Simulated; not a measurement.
Molecular dynamics of CH8OSi

The input (input.yaml):

```yaml
crystal:
  periodic: [false, false, false]
  atoms:
    - { symbol: Si, position_ang: [0.0619, 0.3679, 1.448] }
    - { symbol: O, position_ang: [0.3123, -0.2735, -0.4952] }
    - { symbol: C, position_ang: [-0.5023, -0.1102, -1.6262] }
    - { symbol: H, position_ang: [-1.1346, 1.1517, 1.0952] }
    - { symbol: H, position_ang: [1.0134, 1.3631, 1.9273] }
    - { symbol: H, position_ang: [-0.4308, -0.683, 2.3275] }
    - { symbol: H, position_ang: [1.2956, -0.8624, 0.085] }
    - { symbol: H, position_ang: [1.5181, -0.7427, 1.0309] }
    - { symbol: H, position_ang: [-1.4738, -0.5887, -1.4738] }
    - { symbol: H, position_ang: [-0.007, -0.5737, -2.4815] }
    - { symbol: H, position_ang: [-0.6528, 0.9515, -1.8371] }
magnetization:
  spin_polarized: true
basis:
  gaussian: { orbitals: STO-3G }
hamiltonian:
  xc: b3lyp
  dispersion: d4
md:
  timestep: 0.5
  n_steps: 150
  ensemble: nve
  temperature: 600.0
  initial_velocities: maxwell_boltzmann
  seed: 707127
```

Run as:

```bash
$ dft run input.yaml --threads 1 --pin off --max-ram 2048MiB --backend cpu --events-out ev --progress --plain --runs-dir out
```

It starts from a rough guess of a transition structure, not a stationary point.

Output, in part (step lines, the closing report, with atoms numbered from 0):

```
md step     0: t =     0.00 fs  T =   600.0 K  F+E_penalty+E_count = -10956.18639695 eV  E_kin = 0.698004 eV  conserved = -10955.48839295 eV  (22 SCF iters)
[... lines left out ...]
Total energy: -10957.40680888 eV, -402.6772730294 hartree
Atom 0 at    -0.242801     0.420012     1.210569 Å, force     1.150558     1.990079     5.529060 eV/Å
Atom 1 at     0.119699    -0.170143    -0.190249 Å, force    -0.898012    -1.567461    -8.103763 eV/Å
Atom 2 at    -0.614241     0.064017    -1.525309 Å, force     1.961776     0.334858     0.894993 eV/Å
Atom 3 at    -1.400224     1.263868     1.453167 Å, force    -0.018728    -0.086077    -0.135596 eV/Å
Atom 4 at     1.055672     1.046147     1.464006 Å, force    -0.588249     1.047874     0.423676 eV/Å
Atom 5 at    -0.041609    -0.626925     2.216319 Å, force    -1.075768    -0.127734    -0.277616 eV/Å
Atom 6 at     8.067932    -3.747347     1.050637 Å, force     1.526488    -1.175276     0.510020 eV/Å
Atom 7 at     7.538152    -3.339386     0.873542 Å, force    -1.526691     1.175352    -0.510025 eV/Å
Atom 8 at    -1.627910     0.557204    -1.626520 Å, force     0.450395    -0.667646     1.067252 eV/Å
Atom 9 at    -0.601646    -0.959576    -1.906059 Å, force    -0.819210    -0.487537    -0.706630 eV/Å
Atom 10 at     0.018178     0.653465    -2.278641 Å, force    -0.162560    -0.436432     1.308630 eV/Å
Dipole moment:    -0.339399     0.109706    -0.164714 e Å
```

The steps, from the saved trajectory:

```csv
time (fs),T (K),potential energy less start (eV),conserved less start (meV/atom)
0,600,0.000,0.00
2.5,432,0.198,0.23
5,686,-0.100,0.03
7.5,1007,-0.470,0.25
10,1613,-1.180,-0.09
12.5,2056,-1.695,-0.07
15,2141,-1.789,0.32
17.5,2207,-1.869,-0.03
20,2151,-1.807,-0.25
22.5,2053,-1.691,-0.02
25,2108,-1.752,0.15
27.5,2119,-1.770,-0.22
30,1919,-1.537,-0.29
32.5,1769,-1.358,0.12
35,2022,-1.650,0.32
37.5,2319,-2.000,-0.01
40,2305,-1.988,-0.41
42.5,2003,-1.635,-0.30
45,1580,-1.138,0.22
47.5,1351,-0.870,0.27
50,1475,-1.019,-0.16
52.5,1640,-1.210,-0.05
55,1999,-1.626,0.12
57.5,2311,-1.990,0.10
60,2367,-2.060,-0.41
62.5,2086,-1.731,-0.27
65,1975,-1.598,0.19
67.5,2191,-1.848,0.26
70,2168,-1.826,-0.18
72.5,1743,-1.332,-0.13
75,1647,-1.220,-0.15
```

All steps were run. The conserved energy stayed within 0.6 meV per atom of its start (net change -0.15 meV per atom), so the integration is sound. The kinetic energy rose, since the run started high on the potential surface and went downhill. It ends in pieces (CH6OSi + H2), so much of that is their flight and rotation, not heat. A run of 0.075 ps of so small a system gives no equilibrium averages. The orbitals were unrestricted but ended closed-shell. Limits of this set-up: minimal basis.

The planned step would form Si1–H8, O2–H7 and break Si1–O2, H7–H8. These pairs go: Si1–H8 1.88 → 8.65 Å, O2–H7 1.28 → 8.80 Å, Si1–O2 2.06 → 1.56 Å, H7–H8 0.98 → 0.69 Å. In the last frame they stand as before the step (other bonds may differ from the relaxed reactants and products). It ends as CH6OSi + H2. Pairs count as bonded within 1.25 times the sum of covalent radii (0.12 Å more for H–H).

Last frame:

```xyz
11
Properties=species:S:1:pos:R:3
Si -0.243 0.420 1.211
O 0.120 -0.170 -0.190
C -0.614 0.064 -1.525
H -1.400 1.264 1.453
H 1.056 1.046 1.464
H -0.042 -0.627 2.216
H 8.068 -3.747 1.051
H 7.538 -3.339 0.874
H -1.628 0.557 -1.627
H -0.602 -0.960 -1.906
H 0.018 0.653 -2.279
```

Time of the run: 4.4 min on 1 thread of Arm Neoverse V2, with other jobs on the host, peak memory 0.11 GiB.
